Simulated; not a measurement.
The lattice constants in a series of structures.

Cell A: TiZn(BiO3)2 (P4mm), 10 atoms in the cell; this is a cell whose start was taken from, or built on, an entry of a structure database, and that this text hasn't matched to a measured one; spin state with PBE: run without spin, k-point mesh 10×10×4 on the run's own vectors.
```
Bi2TiZnO6
1.0
    3.76336     0.00000     0.00000
    0.00000     3.76336     0.00000
    0.00000     0.00000     9.68893
Ti Zn Bi O
1 1 2 6
Direct
  0.50000   0.50000   0.78748
  0.50000   0.50000   0.26282
  0.00000   0.00000   0.47154
  0.00000   0.00000   0.00331
  0.50000   0.50000   0.61175
  0.00000   0.50000   0.34772
  0.50000   0.00000   0.34772
  0.50000   0.00000   0.84829
  0.00000   0.50000   0.84829
  0.50000   0.50000   0.06187
```

Cell B: TiZn(BiO3)2 (I4mm), 10 atoms in the cell; this is a cell whose start was taken from, or built on, an entry of a structure database, and that this text hasn't matched to a measured one; spin state with PBE: run without spin, k-point mesh 8×8×8 on the run's own vectors.
```xyz
10
Lattice="5.2914 0.0000 0.0000 0.0000 5.2914 0.0000 -2.6457 -2.6457 4.7902" Properties=species:S:1:pos:R:3 pbc="T T T"
Ti     2.6457     2.6457     2.8914
Zn     0.0000     0.0000     2.5845
Bi     2.6457     0.0000     4.8213
Bi     0.0000     2.6457     4.8213
O      0.0000     0.0000     0.6985
O      2.6457     2.6457     1.1136
O      1.3260     1.3260     3.4580
O     -1.3260     1.3260     3.4580
O     -1.3260    -1.3260     3.4580
O      1.3260    -1.3260     3.4580
```

Computed with an electronic-structure code (plane waves, PAW), the program's default PAW set. Each column's cells are at rest at that level. The structures are the rest points that the relaxations reached, not proven lowest. The meshes named are those of the closing points. Distinct lengths of the conventional cell; for sheets those of the run's cell.

Values (Å):

```csv
system,PBE+D3(BJ)
A,"3.763, 9.689"
B,"5.291, 9.580"
```

With PBE+D3(BJ) the first length of B exceeds that of A by 1.528 Å. This comes from the choice of cell, not from an expansion: B's body-centred conventional cell holds twice the atoms listed above, and its first axis runs along a face diagonal of the perovskite subcell, while A's runs along an edge. Per formula unit B is the smaller, 134.1 Å³ against 137.2 Å³.

The program is a first-principles code.
